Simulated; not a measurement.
Results of PBEsol (plane waves, PAW) for rock-salt HfC.

Numerical settings: plane-wave cutoff 520 eV, 24×24×24 k mesh, Fermi–Dirac smearing 0.065 eV (set by the program), scalar-relativistic PAW data made under PBE.

Computed at the level's own relaxed cell.

Hill averages of the elastic tensor: K = 248.2 GPa, G = 189.7 GPa. Volume 12.221 Å³/atom, mean atomic mass 95.250 u.

Q: Work out the density, the sound velocities of a polycrystal and the elastic Debye temperature, and Pugh's ratio at this level.

A: ρ = 1.66054 × 95.250/12.221 = 12.942 g/cm³. v_l = √[(K + 4G/3)/ρ] = 6.223 km/s and v_t = √(G/ρ) = 3.829 km/s. The mean follows from 3/v_m³ = 1/v_l³ + 2/v_t³: v_m = 4.225 km/s. Θ_D = (ħ/k_B) v_m (6π²/V)^(1/3) = 76.38 K Å s/km × 4.225 × 1.6922 Å⁻¹ = 546 K, counting all atoms of the cell. K/G = 1.31, to be set beside Pugh's rough bound of 1.75 between brittle and ductile metals.
